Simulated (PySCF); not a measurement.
**C2H4ClF (1-chloro-1-fluoroethane): MP2/6-311++G(2d,2p)**

What is the vertical singlet–triplet gap of C2H4ClF (1-chloro-1-fluoroethane) at MP2/6-311++G(2d,2p)? Input form: a Python script.

The results are computed with PySCF 2.14.0.

2 further runs of the same task are left out: 2 set aside as unsound or not needed.

**1. The molecule**

The species is C2H4ClF (8 atoms), meant as a singlet with charge 0. SMILES: `CC(F)Cl`. Geometry: relaxed at PBE0-D4/def2-TZVP.

Bond lengths: C1–C2 1.499 Å, C2–F3 1.363 Å, C2–Cl4 1.783 Å, C1–H5 1.090 Å, C1–H6 1.092 Å, C1–H7 1.090 Å, C2–H8 1.091 Å. Some angles: C1–C2–F3 110.1°, C1–C2–Cl4 111.1°, F3–C2–Cl4 108.4°, C1–C2–H8 113.3°, F3–C2–H8 107.8°, Cl4–C2–H8 105.8°, C2–C1–H5 110.2°, C2–C1–H6 109.1°, C2–C1–H7 110.0°, H5–C1–H6 109.1°.

**2. The energy at MP2/6-311++G(2d,2p)**

Contents of calc.py:

```python
from pyscf import gto, mp

mol = gto.M(
    atom='''
C        0.023800       0.798000      -0.063300
C       -0.053500      -0.682200       0.160900
F        1.025400      -1.104300       0.878600
Cl      -0.081400      -1.566700      -1.387100
H       -0.846800       1.140400      -0.622400
H        0.049700       1.305200       0.903700
H        0.927000       1.044400      -0.622300
H       -0.952100      -0.992000       0.696200
''',
    spin=0,
    max_memory=1860,
    basis='6-311++g(2d,2p)',
    verbose=4,
)

mf = mol.RHF()
mf.conv_tol = 1e-10
mf.kernel()
if not mf.converged:
    mf = mf.newton().run(mf.mo_coeff, mf.mo_occ)

pt = mp.MP2(mf, frozen=8).run()
e_tot = pt.e_tot
print(f'total energy: {e_tot:.8f} hartree')
```

Command:

```console
$ OMP_NUM_THREADS=1 python calc.py
```

Standard output:

```text
PySCF version 2.14.0

[INPUT] num. atoms = 8
[INPUT] num. electrons = 42
[INPUT] charge = 0
[INPUT] spin (= nelec alpha-beta = 2S) = 0
[INPUT] symmetry False subgroup None
[INPUT] Mole.unit = angstrom
[INPUT] Symbol           X                Y                Z      unit          X                Y                Z       unit  Magmom
[INPUT]  1 C      0.023800000000   0.798000000000  -0.063300000000 AA    0.044975481765   1.508001447403  -0.119619663685 Bohr   0.0
[INPUT]  2 C     -0.053500000000  -0.682200000000   0.160900000000 AA   -0.101100347664  -1.289171162178   0.304056933443 Bohr   0.0
[INPUT]  3 F      1.025400000000  -1.104300000000   0.878600000000 AA    1.937725168129  -2.086824559357   1.660313373043 Bohr   0.0
[INPUT]  4 Cl    -0.081400000000  -1.566700000000  -1.387100000000 AA   -0.153823706540  -2.960633919356  -2.621239107384 Bohr   0.0
[INPUT]  5 H     -0.846800000000   1.140400000000  -0.622400000000 AA   -1.600220082282   2.155043672454  -1.176165539929 Bohr   0.0
[INPUT]  6 H      0.049700000000   1.305200000000   0.903700000000 AA    0.093919388391   2.466470537782   1.707745498769 Bohr   0.0
[INPUT]  7 H      0.927000000000   1.044400000000  -0.622300000000 AA    1.751776117472   1.973629964496  -1.175976567317 Bohr   0.0
[INPUT]  8 H     -0.952100000000  -0.992000000000   0.696200000000 AA   -1.799208243198  -1.874608315569   1.315627327922 Bohr   0.0

nuclear repulsion = 166.648646252766
number of shells = 72
number of NR pGTOs = 225
number of NR cGTOs = 156
basis = 6-311++g(2d,2p)
ecp = {}

******** <class 'pyscf.scf.hf.RHF'> ********
method = RHF
initial guess = minao
damping factor = 0
level_shift factor = 0
DIIS = <class 'pyscf.scf.diis.CDIIS'>
diis_start_cycle = 1
diis_space = 8
diis_damp = 0
SCF conv_tol = 1e-10
SCF conv_tol_grad = None
SCF max_cycles = 50
direct_scf = True
direct_scf_tol = 1e-13
Set gradient conv threshold to 1e-05
Initial guess from minao.
init E= -637.503113847338
  HOMO = -0.347027200450062  LUMO = 0.0391945627579968  gap/eV = 10.50963
cycle= 1 E= -636.963579864665  delta_E= 0.54  |g|= 0.651  |ddm|= 1.93
  HOMO = -0.448554674093114  LUMO = 0.0293291581782056  gap/eV = 13.00388
cycle= 2 E= -637.03554478481  delta_E= -0.072  |g|= 0.43  |ddm|= 0.774
  HOMO = -0.445817413402474  LUMO = 0.0383273845572165  gap/eV = 13.17425
cycle= 3 E= -637.069498746978  delta_E= -0.034  |g|= 0.0506  |ddm|= 0.254
  HOMO = -0.44823379243689  LUMO = 0.0398686054538455  gap/eV = 13.28194
cycle= 4 E= -637.070630374666  delta_E= -0.00113  |g|= 0.0165  |ddm|= 0.0967
  HOMO = -0.447948875205338  LUMO = 0.0397597206258677  gap/eV = 13.27123
cycle= 5 E= -637.07072698547  delta_E= -9.66e-05  |g|= 0.00559  |ddm|= 0.0279
  HOMO = -0.448280006811983  LUMO = 0.0397729991973635  gap/eV = 13.28060
cycle= 6 E= -637.070741782546  delta_E= -1.48e-05  |g|= 0.00153  |ddm|= 0.0133
  HOMO = -0.448406471156709  LUMO = 0.0398107453195391  gap/eV = 13.28507
cycle= 7 E= -637.070743594264  delta_E= -1.81e-06  |g|= 0.000403  |ddm|= 0.00563
  HOMO = -0.448425806904004  LUMO = 0.0398221499020101  gap/eV = 13.28590
cycle= 8 E= -637.070743717488  delta_E= -1.23e-07  |g|= 9.55e-05  |ddm|= 0.00125
  HOMO = -0.448443049239122  LUMO = 0.0398252703803794  gap/eV = 13.28646
cycle= 9 E= -637.070743723369  delta_E= -5.88e-09  |g|= 2.56e-05  |ddm|= 0.000276
  HOMO = -0.448441999772765  LUMO = 0.0398254996137244  gap/eV = 13.28644
cycle= 10 E= -637.070743723773  delta_E= -4.04e-10  |g|= 6.79e-06  |ddm|= 6.67e-05
  HOMO = -0.448443881296131  LUMO = 0.0398256427919808  gap/eV = 13.28649
cycle= 11 E= -637.070743723804  delta_E= -3.04e-11  |g|= 1.94e-06  |ddm|= 1.71e-05
  HOMO = -0.448443632383821  LUMO = 0.0398256134313645  gap/eV = 13.28648
Extra cycle  E= -637.070743723805  delta_E= -1.71e-12  |g|= 9.4e-07  |ddm|= 4.47e-06
converged SCF energy = -637.070743723805

******** <class 'pyscf.mp.mp2.RMP2'> ********
nocc = 13, nmo = 148
frozen orbitals 8
E(RMP2) = -637.772178739291  E_corr = -0.701435015485964
E(SCS-RMP2) = -637.758064865352  E_corr = -0.687321141547162
E_corr(same-spin) = -0.178154858118455
E_corr(oppo-spin) = -0.523280157367509
total energy: -637.77217874 hartree
```

Run time: 11 s. Hardware: 1 thread of Arm Neoverse V1, shared host; peak memory 0.87 GiB.

**3. The triplet**

Contents of job.py:

```python
from pyscf import gto, scf, mp

system = gto.M(
    atom='''
C        0.023800       0.798000      -0.063300
C       -0.053500      -0.682200       0.160900
F        1.025400      -1.104300       0.878600
Cl      -0.081400      -1.566700      -1.387100
H       -0.846800       1.140400      -0.622400
H        0.049700       1.305200       0.903700
H        0.927000       1.044400      -0.622300
H       -0.952100      -0.992000       0.696200
''',
    spin=2,
    basis='6-311++g(2d,2p)',
    max_memory=1860,
    verbose=4,
)

hf = scf.UHF(system)
hf.conv_tol = 1e-10
hf.kernel()
if not hf.converged:
    hf = hf.newton().run(hf.mo_coeff, hf.mo_occ)

pt = mp.MP2(hf, frozen=8).run()
energy = pt.e_tot
print('E = %.10f Eh' % energy)
```

Command:

```console
$ OMP_NUM_THREADS=1 python job.py
```

Standard output:

```text
PySCF version 2.14.0

[... 43 lines left out ...]
[... the frontier-level lines of each cycle are left out ...]
[... 11 lines left out ...]
[... 11 lines left out ...]
[... 11 lines left out ...]
[... 11 lines left out ...]
[... 11 lines left out ...]
[... 12 lines left out ...]
[... 15 lines left out ...]
[... 11 lines left out ...]
[... 11 lines left out ...]
[... 2 lines left out ...]
SCF not converged.
SCF energy = -636.790290653966 after 50 cycles  <S^2> = 2.0109191  2S+1 = 3.0072706
[... 17 lines left out ...]
SCF tol = 1e-10
conv_tol_grad = None
max. SCF cycles = 50
direct_scf = True
direct_scf_tol = 1e-13
max_cycle_inner = 12
max_stepsize = 0.05
ah_start_tol = 1e+09
ah_level_shift = 0
ah_conv_tol = 1e-12
ah_lindep = 1e-14
ah_start_cycle = 1
ah_max_cycle = 40
ah_grad_trust_region = 2.5
kf_interval = 4
kf_trust_region = 5
canonicalization = True
Set conv_tol_grad to 1e-05


Initial guess E= -636.790290653966  |g|= 0.0163483
macro= 0  E= -636.817404429154  delta_E= -0.0271138  |g|= 0.0498904  3 KF 20 JK
macro= 1  E= -636.824358410244  delta_E= -0.00695398  |g|= 0.000786101  5 KF 24 JK
macro= 2  E= -636.824358616165  delta_E= -2.05921e-07  |g|= 5.8562e-06  3 KF 17 JK
macro= 3  E= -636.824358616162  delta_E= 2.27374e-12  |g|= 2.84928e-06  1 KF 2 JK
Canonicalize SCF orbitals
macro X = 4  E=-636.824358616162  |g|= 2.84928e-06  total 13 KF 68 JK
converged SCF energy = -636.824358616162  <S^2> = 2.0182895  2S+1 = 3.0121683

******** <class 'pyscf.mp.ump2.UMP2'> ********
nocc = (np.int64(14), np.int64(12)), nmo = (148, 148)
frozen orbitals 8
E(UMP2) = -637.50607996288  E_corr = -0.68172134671756
E(SCS-UMP2) = -637.490700843185  E_corr = -0.66634222702221
E_corr(same-spin) = -0.175065448890994
E_corr(oppo-spin) = -0.506655897826565
E = -637.5060799629 Eh
```

It took 2 min on 1 thread of Arm Neoverse V1, shared host; peak memory 1.3 GiB.

**4. Outcome**

At MP2/6-311++G(2d,2p), 8 core orbitals frozen:

| quantity | value |
| --- | --- |
| singlet: total energy | -637.77218 Eh |
| singlet: dipole moment (Hartree–Fock density) | 2.45 D |
| singlet: HOMO energy (Hartree–Fock orbitals) | -12.20 eV |
| singlet: LUMO energy (Hartree–Fock orbitals) | 1.08 eV |
| singlet: HOMO–LUMO gap (Hartree–Fock orbitals) | 13.29 eV |
| singlet: correlation energy (8 core orbitals frozen) | -701.4 mEh |
| triplet: total energy | -637.50608 Eh |
| triplet: dipole moment (Hartree–Fock density) | 1.93 D |
| triplet: HOMO energy (Hartree–Fock orbitals) (highest over α and β) | -5.23 eV |
| triplet: LUMO energy (Hartree–Fock orbitals) (lowest over α and β) | -1.58 eV |
| triplet: correlation energy (8 core orbitals frozen) | -681.7 mEh |
| triplet: ⟨S²⟩ of the reference determinant | 2.018 |
| vertical energy of the triplet above the singlet | 7.241 eV |

What this shows: At this shape the triplet lies 7.24 eV (699 kJ/mol) above the singlet.
